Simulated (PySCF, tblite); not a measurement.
# C4H8OS: Lewis adducts, part 2 of 3

tblite 0.8.0 and PySCF 2.14.0. Atoms count from 0.

### 10 Geometry optimisation at PBE0-D3(BJ)/ma-def2-SVP

This step treats C4H9OS−, `CCO[C@H](C)[S-]`.

Job settings and geometry (Å):

```
{"job": {"xc": "PBE0", "basis": "ma-def2-SVP", "d3": "d3bj", "grid": 1, "kind": "geom"}, "charge": -1, "multiplicity": 1}
C     -2.231880     0.366626    -0.488913
C     -1.112349    -0.403880     0.194131
O      0.071619     0.342776     0.146049
C      1.231723    -0.441375     0.468056
C      2.429873     0.481118     0.273171
S      1.406985    -1.948368    -0.478987
H     -2.387753     1.323733     0.006792
H     -3.155149    -0.208999    -0.453392
H     -1.964228     0.554457    -1.525496
H     -0.936041    -1.369794    -0.308206
H     -1.383825    -0.614039     1.248170
H      3.336460    -0.039495     0.573505
H      2.316953     1.394989     0.860610
H      2.504418     0.739634    -0.780765
H      1.152101    -0.718868     1.542765
```

The log of the run:

```text
step   0  E = -630.60178070  max force = 0.012945
step   1  E = -630.60356532  max force = 0.004074
step   2  E = -630.60356721  max force = 0.004165
step   3  E = -630.60394345  max force = 0.000616
step   4  E = -630.60396278  max force = 0.000202
step   5  E = -630.60396645  max force = 0.000112
optimisation converged
```

Wall time 66 s (1 thread of Intel Xeon Platinum 8259CL at 2.50GHz, shared host).

The steps of the relaxation:

| step | energy from step 0 (eV) | largest force component (eV/Å) |
| --- | --- | --- |
| 0 | 0.0000 | 0.6657 |
| 1 | -0.0486 | 0.2095 |
| 2 | -0.0486 | 0.2142 |
| 3 | -0.0589 | 0.0317 |
| 4 | -0.0594 | 0.0104 |
| 5 | -0.0595 | 0.0058 |

Distances of close pairs at the start and the end, largest changes first:

| bond | before (Å) | after (Å) | change (Å) |
| --- | --- | --- | --- |
| C3–S5 | 1.788 | 1.811 | +0.022 |
| C4–H12 | 1.092 | 1.107 | +0.014 |
| C0–H8 | 1.087 | 1.101 | +0.014 |
| C0–H7 | 1.089 | 1.103 | +0.014 |
| C0–H6 | 1.089 | 1.103 | +0.014 |
| C4–H13 | 1.088 | 1.101 | +0.013 |
| C4–H11 | 1.088 | 1.099 | +0.011 |
| C1–O2 | 1.401 | 1.392 | -0.009 |

The final coordinates are the input of the step that follows.

| at the end point | value |
| --- | --- |
| point group (found at 0.08 Å tolerance) | C1 |
| rotational constants (GHz, main isotopes) | 4.474, 1.726, 1.333 |

### 11 Harmonic vibrations (C4H9OS−): PBE0-D3(BJ)/ma-def2-SVP

Job settings and geometry (Å):

```
{"job": {"xc": "PBE0", "basis": "ma-def2-SVP", "d3": "d3bj", "grid": 2, "kind": "hessian"}, "charge": -1, "multiplicity": 1}
C     -2.228079     0.408574    -0.419087
C     -1.111305    -0.430080     0.162846
O      0.087798     0.267738     0.050470
C      1.254213    -0.490623     0.409793
C      2.407534     0.486782     0.276830
S      1.504534    -2.015323    -0.534405
H     -2.312628     1.378862     0.097991
H     -3.195143    -0.114909    -0.334646
H     -2.034702     0.609681    -1.484478
H     -1.017141    -1.400627    -0.362569
H     -1.324998    -0.664082     1.232368
H      3.335768     0.017682     0.632093
H      2.216128     1.411097     0.854563
H      2.539779     0.746860    -0.785040
H      1.135546    -0.755582     1.485067
```

The log of the run:

```text
coarse grid: 12640 points
cycle   1  E = -630.4051721015  dE =  3.933e-01  |g| = 6.452e-01  |ddm| = 4.057e+00
cycle   2  E = -630.3054022517  dE =  9.977e-02  |g| = 9.360e-01  |ddm| = 1.859e+01
cycle   3  E = -630.5262762007  dE = -2.209e-01  |g| = 9.783e-02  |ddm| = 1.641e+01
cycle   4  E = -630.5277799790  dE = -1.504e-03  |g| = 4.750e-02  |ddm| = 3.528e-01
cycle   5  E = -630.5282911535  dE = -5.112e-04  |g| = 1.007e-02  |ddm| = 1.061e-01
cycle   6  E = -630.5283168705  dE = -2.572e-05  |g| = 3.264e-03  |ddm| = 7.182e-02
cycle   7  E = -630.5283198619  dE = -2.991e-06  |g| = 5.951e-04  |ddm| = 1.895e-02
final grid: 116136 points
cycle   8  E = -630.6039576519  dE = -2.049e-05  |g| = 1.155e-02  |ddm| = 5.899e-02
cycle   9  E = -630.6039300108  dE =  2.764e-05  |g| = 1.631e-02  |ddm| = 3.538e-02
cycle  10  E = -630.6039870166  dE = -5.701e-05  |g| = 1.179e-03  |ddm| = 1.984e-02
cycle  11  E = -630.6039873354  dE = -3.188e-07  |g| = 1.843e-04  |ddm| = 2.558e-03
cycle  12  E = -630.6039873432  dE = -7.831e-09  |g| = 8.705e-05  |ddm| = 6.861e-04
cycle  13  E = -630.6039873453  dE = -2.022e-09  |g| = 2.714e-05  |ddm| = 2.970e-04
cycle  14  E = -630.6039873454  dE = -1.787e-10  |g| = 3.978e-06  |ddm| = 6.395e-05
cycle  15  E = -630.6039873455  dE = -3.638e-12  |g| = 1.291e-06  |ddm| = 3.510e-05
converged SCF energy = -630.6039873455

mode    cm-1
  1      69.9
  2     127.2
  3     185.7
  4     251.1
  5     261.3
  6     304.9
  7     373.8
  8     474.9
  9     499.7
 10     695.2
 11     809.8
 12     836.7
 13     951.8
 14    1000.1
 15    1072.7
 16    1102.8
 17    1131.1
 18    1174.8
 19    1203.2
 20    1256.0
 21    1271.7
 22    1322.7
 23    1354.4
 24    1366.1
 25    1416.0
 26    1439.0
 27    1446.5
 28    1449.4
 29    1472.4
 30    1498.3
 31    2922.4
 32    2927.9
 33    3011.7
 34    3030.1
 35    3038.3
 36    3119.6
 37    3124.7
 38    3140.7
 39    3163.3
ZPE 330.755  H(298)-E 353.203  G(298)-E 247.302 kJ/mol  S 355.20 J/(mol K)
```

Run time: 9.9 min. Hardware: 1 thread of Intel Xeon Platinum 8259CL at 2.50GHz, shared host; peak memory 2.3 GiB.

Zero-point energy 330.75 kJ/mol (xTB gave 322.10).

### 12 Single point (C4H9OS−): wB97X-D3(BJ)/ma-def2-TZVP

Geometry: PBE0-D3(BJ)/ma-def2-SVP.

The job, as its differences from that of step 11:

```diff
@@ -1,2 +1,2 @@
-{"job": {"xc": "PBE0", "basis": "ma-def2-SVP", "d3": "d3bj", "grid": 2, "kind": "hessian"}, "charge": -1, "multiplicity": 1}
+{"job": {"kind": "sp", "xc": "wB97X", "basis": "ma-def2-TZVP", "d3": "d3bj", "grid": 2}, "charge": -1, "multiplicity": 1}
 C     -2.228079     0.408574    -0.419087
```

The log of the run:

```text
coarse grid: 12640 points
cycle   1  E = -631.3784212186  dE =  6.093e-01  |g| = 7.066e-01  |ddm| = 2.644e+00
cycle   2  E = -631.4227742018  dE = -4.435e-02  |g| = 7.118e-01  |ddm| = 2.396e+00
cycle   3  E = -631.5114383564  dE = -8.866e-02  |g| = 7.971e-02  |ddm| = 1.269e+00
cycle   4  E = -631.5127467738  dE = -1.308e-03  |g| = 4.210e-02  |ddm| = 2.512e-01
cycle   5  E = -631.5131231237  dE = -3.763e-04  |g| = 7.846e-03  |ddm| = 5.393e-02
cycle   6  E = -631.5131495805  dE = -2.646e-05  |g| = 3.492e-03  |ddm| = 3.499e-02
cycle   7  E = -631.5131543950  dE = -4.815e-06  |g| = 1.203e-03  |ddm| = 1.144e-02
final grid: 116136 points
cycle   8  E = -631.5072523405  dE = -5.410e-05  |g| = 6.173e-03  |ddm| = 5.663e-02
cycle   9  E = -631.5072524841  dE = -1.436e-07  |g| = 6.369e-03  |ddm| = 9.143e-03
cycle  10  E = -631.5072591070  dE = -6.623e-06  |g| = 5.361e-04  |ddm| = 3.744e-03
cycle  11  E = -631.5072591663  dE = -5.928e-08  |g| = 2.882e-04  |ddm| = 1.482e-03
cycle  12  E = -631.5072591891  dE = -2.286e-08  |g| = 5.387e-05  |ddm| = 6.411e-04
cycle  13  E = -631.5072591909  dE = -1.732e-09  |g| = 2.737e-05  |ddm| = 3.874e-04
converged SCF energy = -631.5072591909
```

Run time: 35 s. Hardware: 1 thread of Intel Xeon Platinum 8259CL at 2.50GHz, shared host; peak memory 1.2 GiB.

### 13 Single point (C4H9OS−): wB97X-D3(BJ)/ma-def2-TZVP in dichloromethane

Geometry: PBE0-D3(BJ)/ma-def2-SVP.

The job, as its differences from that of step 12:

```diff
@@ -1,2 +1,2 @@
-{"job": {"kind": "sp", "xc": "wB97X", "basis": "ma-def2-TZVP", "d3": "d3bj", "grid": 2}, "charge": -1, "multiplicity": 1}
+{"job": {"kind": "sp", "xc": "wB97X", "basis": "ma-def2-TZVP", "d3": "d3bj", "grid": 2, "solvent": "dichloromethane"}, "charge": -1, "multiplicity": 1}
 C     -2.228079     0.408574    -0.419087
```

The log of the run:

```text
final grid: 116136 points
cycle   1  E = -631.5943755521  dE = -4.159e-03  |g| = 3.130e-02  |ddm| = 8.319e-01
cycle   2  E = -631.5948209168  dE = -4.454e-04  |g| = 1.781e-02  |ddm| = 3.120e-01
cycle   3  E = -631.5949057268  dE = -8.481e-05  |g| = 5.358e-03  |ddm| = 7.127e-02
cycle   4  E = -631.5949239357  dE = -1.821e-05  |g| = 2.932e-03  |ddm| = 7.308e-02
cycle   5  E = -631.5949263217  dE = -2.386e-06  |g| = 8.196e-04  |ddm| = 1.572e-02
cycle   6  E = -631.5949265827  dE = -2.610e-07  |g| = 1.761e-04  |ddm| = 4.242e-03
cycle   7  E = -631.5949266076  dE = -2.495e-08  |g| = 1.020e-04  |ddm| = 2.017e-03
cycle   8  E = -631.5949266120  dE = -4.422e-09  |g| = 1.655e-05  |ddm| = 7.909e-04
converged SCF energy = -631.5949266120
```

Wall time 25 s (1 thread of Intel Xeon Platinum 8259CL at 2.50GHz, shared host); peak memory 1.4 GiB.

### 14 Single point (C₄H₈OS): wB97X-D3(BJ)/ma-def2-TZVP in dichloromethane

Geometry: PBE0-D3(BJ)/ma-def2-SVP.

Job settings and geometry (Å):

```
{"job": {"kind": "sp", "xc": "wB97X", "basis": "ma-def2-TZVP", "d3": "d3bj", "grid": 2, "solvent": "dichloromethane"}, "charge": 0, "multiplicity": 1}
C     -2.222754     0.438625    -0.363818
C     -1.117829    -0.538560    -0.056310
O      0.111477     0.184135    -0.006051
C      1.242142    -0.445116     0.265215
C      2.398785     0.501666     0.219587
S      1.368441    -2.051783     0.577264
H     -2.294112     1.214273     0.412505
H     -3.184150    -0.093672    -0.406118
H     -2.060538     0.931440    -1.333479
H     -1.028888    -1.326860    -0.821751
H     -1.263447    -1.047858     0.910170
H      3.282340     0.057911     0.689925
H      2.135524     1.451900     0.707155
H      2.634003     0.726256    -0.833805
```

The log of the run:

```text
final grid: 110768 points
cycle   1  E = -630.8706199001  dE = -7.310e-04  |g| = 1.939e-02  |ddm| = 1.836e-01
cycle   2  E = -630.8707161558  dE = -9.626e-05  |g| = 1.526e-02  |ddm| = 7.690e-02
cycle   3  E = -630.8707776223  dE = -6.147e-05  |g| = 4.577e-03  |ddm| = 2.104e-02
cycle   4  E = -630.8707900494  dE = -1.243e-05  |g| = 1.978e-03  |ddm| = 2.429e-02
cycle   5  E = -630.8707921737  dE = -2.124e-06  |g| = 7.969e-04  |ddm| = 8.418e-03
cycle   6  E = -630.8707925416  dE = -3.679e-07  |g| = 2.988e-04  |ddm| = 2.530e-03
cycle   7  E = -630.8707926106  dE = -6.905e-08  |g| = 1.034e-04  |ddm| = 1.002e-03
cycle   8  E = -630.8707926195  dE = -8.908e-09  |g| = 2.527e-05  |ddm| = 6.673e-04
converged SCF energy = -630.8707926195
```

Wall time 22 s (1 thread of Intel Xeon Platinum 8259CL at 2.50GHz, shared host); peak memory 1.4 GiB.

### 15 Geometry optimisation with GFN2-xTB

This step treats C₄H₉O₂S−, `CCO[C@@](C)(O)[S-]`.

Job settings and geometry (Å):

```
{"job": {"kind": "relax", "xc": "GFN2-xTB", "basis": "xTB"}, "charge": -1, "multiplicity": 1}
C     -2.206500     0.432500    -0.369100
C     -1.128600    -0.529900    -0.079300
O      0.128900     0.176500    -0.002900
C      1.239600    -0.430500     0.244600
C      2.395600     0.497800     0.230900
S      1.357400    -2.053500     0.568500
H     -2.293700     1.220100     0.401500
H     -3.172700    -0.084700    -0.401100
H     -2.051500     0.924600    -1.334700
H     -1.038200    -1.329500    -0.816400
H     -1.270400    -1.051800     0.903300
H      3.273900     0.051200     0.689800
H      2.124400     1.454200     0.723800
H      2.641400     0.724300    -0.842700
O      0.982400    -0.303700     1.697900
H      0.816700    -0.236400     2.665300
```

The log of the run:

```text
step      E/eV     max force
  0    -668.86627    8.301
  1    -670.45092    5.978
  2    -671.22547    2.732
  3    -671.70390    3.196
  4    -672.17304    3.186
  5    -672.51926    2.231
  6    -672.77962    1.626
  7    -672.96148    1.302
  8    -673.06522    1.176
  9    -673.22540    1.542
 10    -673.33503    1.213
 11    -673.41053    0.661
 12    -673.45838    0.578
 13    -673.49311    1.124
 14    -673.53001    0.613
 15    -673.55136    0.474
 16    -673.56334    0.210
 17    -673.56806    0.191
 18    -673.57434    0.140
 19    -673.57599    0.089
 20    -673.57693    0.087
 21    -673.57771    0.094
 22    -673.57881    0.101
 23    -673.58000    0.106
 24    -673.58112    0.077
 25    -673.58201    0.088
 26    -673.58277    0.083
 27    -673.58344    0.076
 28    -673.58400    0.066
 29    -673.58449    0.077
 30    -673.58505    0.097
 31    -673.58585    0.100
 32    -673.58705    0.122
 33    -673.58867    0.126
 34    -673.59051    0.112
 35    -673.59229    0.127
 36    -673.59387    0.127
 37    -673.59505    0.103
 38    -673.59576    0.063
 39    -673.59624    0.071
 40    -673.59671    0.073
 41    -673.59720    0.066
 42    -673.59759    0.049
 43    -673.59786    0.036
 44    -673.59809    0.047
 45    -673.59838    0.044
 46    -673.59868    0.046
 47    -673.59901    0.037
 48    -673.59927    0.035
 49    -673.59948    0.035
 50    -673.59969    0.032
 51    -673.59997    0.038
 52    -673.60027    0.036
 53    -673.60058    0.044
 54    -673.60090    0.044
 55    -673.60133    0.059
 56    -673.60197    0.072
 57    -673.60289    0.072
 58    -673.60405    0.077
 59    -673.60520    0.089
 60    -673.60618    0.078
 61    -673.60704    0.070
 62    -673.60777    0.065
 63    -673.60825    0.064
 64    -673.60847    0.073
 65    -673.60867    0.028
 66    -673.60880    0.029
 67    -673.60892    0.048
 68    -673.60910    0.037
 69    -673.60938    0.039
 70    -673.60975    0.037
 71    -673.61023    0.054
 72    -673.61099    0.084
 73    -673.61187    0.105
 74    -673.61274    0.108
 75    -673.61374    0.095
 76    -673.61505    0.079
 77    -673.61658    0.100
 78    -673.61848    0.121
 79    -673.62052    0.135
 80    -673.61937    0.225
 81    -673.62453    0.132
 82    -673.62616    0.125
 83    -673.62858    0.073
 84    -673.62941    0.159
 85    -673.63017    0.130
 86    -673.63127    0.063
 87    -673.63182    0.060
 88    -673.63252    0.069
 89    -673.63339    0.120
 90    -673.63450    0.123
 91    -673.63586    0.138
 92    -673.63725    0.074
 93    -673.63842    0.072
 94    -673.63969    0.085
 95    -673.64111    0.128
 96    -673.64229    0.173
 97    -673.64333    0.105
 98    -673.64446    0.132
 99    -673.64526    0.073
100    -673.64596    0.052
101    -673.64672    0.045
102    -673.64739    0.046
103    -673.64793    0.035
104    -673.64830    0.040
105    -673.64858    0.037
106    -673.64879    0.041
107    -673.64892    0.034
108    -673.64901    0.034
109    -673.64911    0.028
110    -673.64924    0.019
111    -673.64934    0.023
112    -673.64946    0.025
113    -673.64959    0.023
114    -673.64973    0.020
115    -673.64983    0.015
116    -673.64988    0.010
117    -673.64989    0.006
```

Relaxation path: (not every step is listed)

| step | energy from step 0 (eV) | largest force (eV/Å) |
| --- | --- | --- |
| 0 | 0.0000 | 8.3013 |
| 1 | -1.5847 | 5.9783 |
| 2 | -2.3592 | 2.7317 |
| 3 | -2.8376 | 3.1956 |
| 4 | -3.3068 | 3.1856 |
| 5 | -3.6530 | 2.2310 |
| 6 | -3.9134 | 1.6261 |
| 7 | -4.0952 | 1.3020 |
| 8 | -4.1989 | 1.1763 |
| 18 | -4.7081 | 0.1403 |
| 28 | -4.7177 | 0.0664 |
| 38 | -4.7295 | 0.0634 |
| 48 | -4.7330 | 0.0347 |
| 58 | -4.7378 | 0.0774 |
| 68 | -4.7428 | 0.0373 |
| 78 | -4.7522 | 0.1214 |
| 88 | -4.7663 | 0.0691 |
| 98 | -4.7782 | 0.1323 |
| 108 | -4.7827 | 0.0338 |
| 112 | -4.7832 | 0.0251 |
| 113 | -4.7833 | 0.0227 |
| 114 | -4.7835 | 0.0205 |
| 115 | -4.7836 | 0.0148 |
| 116 | -4.7836 | 0.0104 |
| 117 | -4.7836 | 0.0059 |

Close pairs (by a distance rule), those that changed most:

| bond | before (Å) | after (Å) | change (Å) |
| --- | --- | --- | --- |
| O2–C3 | 1.290 | 1.429 | +0.139 |
| C3–S5 | 1.659 | 1.782 | +0.123 |
| C3–O14 | 1.481 | 1.425 | -0.056 |
| C0–C1 | 1.474 | 1.521 | +0.048 |
| C3–C4 | 1.483 | 1.528 | +0.045 |
| C1–O2 | 1.444 | 1.405 | -0.039 |
| C4–H13 | 1.124 | 1.086 | -0.038 |
| C4–H12 | 1.110 | 1.089 | -0.020 |

The end geometry stands in the next job.

### 16 Harmonic vibrations with GFN2-xTB

Job settings and geometry (Å):

```
{"job": {"kind": "ir", "xc": "GFN2-xTB", "basis": "xTB"}, "charge": -1, "multiplicity": 1}
C     -2.207506     0.346655    -0.607502
C     -1.166116    -0.269786     0.314433
O      0.043105     0.435089     0.188254
C      1.194120    -0.294469     0.617033
C      2.379390     0.598366     0.253976
S      1.334783    -1.912612    -0.116156
H     -2.365864     1.391778    -0.347998
H     -3.148800    -0.192929    -0.518589
H     -1.858661     0.294089    -1.635534
H     -0.983245    -1.322341     0.039969
H     -1.517330    -0.235720     1.361058
H      3.296592     0.109016     0.570611
H      2.278687     1.561265     0.753073
H      2.393340     0.739834    -0.823002
O      1.145310    -0.423098     2.035700
H      0.980946    -1.363891     2.193943
```

The log of the run:

```text
mode    cm-1     km/mol
  1      56.6      3.21
  2     100.6      4.53
  3     168.7      0.70
  4     174.2      3.16
  5     222.4      1.02
  6     264.7     51.18
  7     282.5     36.31
  8     315.3     15.20
  9     341.1      6.85
 10     416.9      5.78
 11     423.4      5.78
 12     559.9     15.70
 13     661.0      5.32
 14     829.1     35.22
 15     849.3     65.67
 16     871.1     78.49
 17     945.7     30.66
 18    1037.9     36.86
 19    1074.8    154.89
 20    1091.2     64.25
 21    1103.1     90.35
 22    1144.0     80.00
 23    1158.2     30.31
 24    1245.0     61.45
 25    1255.9    162.84
 26    1338.2      4.05
 27    1365.0      3.40
 28    1386.7      0.76
 29    1476.1      0.59
 30    1477.3      6.22
 31    1478.5      1.13
 32    1485.4      0.50
 33    1504.7      0.90
 34    2800.8     70.63
 35    2825.3     72.32
 36    2988.1     72.57
 37    3010.4     69.44
 38    3017.1     53.64
 39    3033.5     31.73
 40    3037.7     27.96
 41    3040.9     39.10
 42    3453.1     16.77
ZPE 330.836  H(298)-E 357.400  G(298)-E 243.039 kJ/mol  S 383.57 J/(mol K)
```

The strongest bands and the atoms that carry them (share of the mass-weighted mode):

| cm⁻¹ | km/mol | atoms |
| --- | --- | --- |
| 871 | 78.5 | O14 32 %, C3 32 %, H13 19 % |
| 1075 | 154.9 | C3 29 %, H11 24 %, C4 15 %, H13 15 % |
| 1103 | 90.3 | C3 40 %, C1 13 %, C4 11 % |
| 1144 | 80.0 | C1 31 %, O2 16 %, H10 13 %, H8 11 % |
| 1256 | 162.8 | H15 42 %, C3 21 %, H9 13 % |
| 2801 | 70.6 | H10 65 %, H9 26 % |
| 2825 | 72.3 | H9 67 %, H10 28 % |
| 2988 | 72.6 | H12 93 % |

### 17 Geometry optimisation at PBE0-D3(BJ)/ma-def2-SVP

This step treats C₄H₉O₂S−, `CCO[C@@](C)(O)[S-]`.

The job, as its differences from that of step 16:

```diff
@@ -1,2 +1,2 @@
-{"job": {"kind": "ir", "xc": "GFN2-xTB", "basis": "xTB"}, "charge": -1, "multiplicity": 1}
+{"job": {"xc": "PBE0", "basis": "ma-def2-SVP", "d3": "d3bj", "grid": 1, "kind": "geom"}, "charge": -1, "multiplicity": 1}
 C     -2.207506     0.346655    -0.607502
```

The log of the run:

```text
step   0  E = -705.71692626  max force = 0.016925
step   1  E = -705.71921761  max force = 0.004262
step   2  E = -705.71916842  max force = 0.004583
step   3  E = -705.71977189  max force = 0.000848
step   4  E = -705.71968355  max force = 0.002187
step   5  E = -705.71977448  max force = 0.000728
step   6  E = -705.71978185  max force = 0.000340
optimisation converged
```

Run time: 1.7 min. Hardware: 1 thread of Intel Xeon Platinum 8259CL at 2.50GHz, shared host; peak memory 0.83 GiB.

Step by step: (the energy doesn't fall at every step)

| step | energy from step 0 (eV) | largest force component (eV/Å) |
| --- | --- | --- |
| 0 | 0.0000 | 0.8703 |
| 1 | -0.0624 | 0.2192 |
| 2 | -0.0610 | 0.2357 |
| 3 | -0.0774 | 0.0436 |
| 4 | -0.0750 | 0.1125 |
| 5 | -0.0775 | 0.0374 |
| 6 | -0.0777 | 0.0175 |

Distances of close pairs at the start and the end, largest changes first:

| bond | before (Å) | after (Å) | change (Å) |
| --- | --- | --- | --- |
| C3–S5 | 1.782 | 1.821 | +0.039 |
| C4–H12 | 1.089 | 1.104 | +0.015 |
| C0–H8 | 1.087 | 1.102 | +0.015 |
| C0–H7 | 1.089 | 1.103 | +0.014 |
| C0–H6 | 1.088 | 1.103 | +0.014 |
| C4–H13 | 1.086 | 1.099 | +0.012 |
| C4–H11 | 1.087 | 1.098 | +0.011 |
| C0–C1 | 1.521 | 1.513 | -0.009 |

The final coordinates are the input of the step that follows.

| at the end point | value |
| --- | --- |
| point group (found at 0.08 Å tolerance) | C1 |
| rotational constants (GHz, main isotopes) | 3.056, 1.483, 1.287 |

### 18 Harmonic vibrations (C₄H₉O₂S−): PBE0-D3(BJ)/ma-def2-SVP

Job settings and geometry (Å):

```
{"job": {"xc": "PBE0", "basis": "ma-def2-SVP", "d3": "d3bj", "grid": 2, "kind": "hessian"}, "charge": -1, "multiplicity": 1}
C     -2.208705     0.459510    -0.539576
C     -1.176664    -0.277616     0.284593
O      0.059603     0.351665     0.115228
C      1.200052    -0.365785     0.574427
C      2.363090     0.563808     0.269553
S      1.398226    -2.020754    -0.158562
H     -2.272169     1.519985    -0.244512
H     -3.205696     0.005092    -0.411955
H     -1.943887     0.420599    -1.608168
H     -1.088324    -1.333245    -0.037027
H     -1.464343    -0.278787     1.355570
H      3.295313     0.103140     0.622157
H      2.209494     1.530494     0.781162
H      2.432580     0.731544    -0.813873
O      1.086742    -0.496340     1.989589
H      1.109536    -1.456329     2.107848
```

The log of the run:

```text
coarse grid: 13720 points
cycle   1  E = -705.4585885498  dE =  6.439e-01  |g| = 8.395e-01  |ddm| = 4.572e+00
cycle   2  E = -705.3456621319  dE =  1.129e-01  |g| = 1.167e+00  |ddm| = 8.585e+00
cycle   3  E = -705.6262127792  dE = -2.806e-01  |g| = 1.058e-01  |ddm| = 6.042e+00
cycle   4  E = -705.6283999325  dE = -2.187e-03  |g| = 4.323e-02  |ddm| = 6.449e-01
cycle   5  E = -705.6288543318  dE = -4.544e-04  |g| = 9.854e-03  |ddm| = 1.416e-01
cycle   6  E = -705.6288753619  dE = -2.103e-05  |g| = 3.757e-03  |ddm| = 2.494e-02
cycle   7  E = -705.6288789430  dE = -3.581e-06  |g| = 4.519e-04  |ddm| = 1.655e-02
final grid: 127344 points
cycle   8  E = -705.7198057027  dE = -2.825e-05  |g| = 1.192e-02  |ddm| = 8.065e-02
cycle   9  E = -705.7197795289  dE =  2.617e-05  |g| = 1.657e-02  |ddm| = 3.956e-02
cycle  10  E = -705.7198361128  dE = -5.658e-05  |g| = 1.085e-03  |ddm| = 1.986e-02
cycle  11  E = -705.7198363902  dE = -2.774e-07  |g| = 1.755e-04  |ddm| = 3.252e-03
cycle  12  E = -705.7198363973  dE = -7.086e-09  |g| = 6.993e-05  |ddm| = 7.110e-04
cycle  13  E = -705.7198363984  dE = -1.156e-09  |g| = 3.085e-05  |ddm| = 2.968e-04
cycle  14  E = -705.7198363986  dE = -2.112e-10  |g| = 4.067e-06  |ddm| = 5.286e-05
cycle  15  E = -705.7198363986  dE = -5.457e-12  |g| = 1.675e-06  |ddm| = 1.586e-05
converged SCF energy = -705.7198363986

mode    cm-1
  1      47.7
  2     121.7
  3     191.0
  4     258.6
  5     261.8
  6     303.2
  7     333.8
  8     360.7
  9     407.1
 10     447.2
 11     462.7
 12     593.8
 13     677.0
 14     811.4
 15     840.0
 16     902.6
 17     966.0
 18    1058.7
 19    1108.1
 20    1126.8
 21    1144.1
 22    1178.3
 23    1199.1
 24    1273.1
 25    1327.8
 26    1357.7
 27    1375.9
 28    1407.1
 29    1440.1
 30    1447.1
 31    1447.4
 32    1473.3
 33    1500.9
 34    2991.9
 35    3034.8
 36    3036.7
 37    3046.0
 38    3124.8
 39    3138.0
 40    3145.3
 41    3183.2
 42    3782.3
ZPE 342.938  H(298)-E 367.956  G(298)-E 256.850 kJ/mol  S 372.65 J/(mol K)
```

It took 14 min on 1 thread of Intel Xeon Platinum 8259CL at 2.50GHz, shared host; peak memory 2.7 GiB.

Zero-point energy 342.94 kJ/mol (xTB gave 330.84).

(Continued in part 3 of 3.)
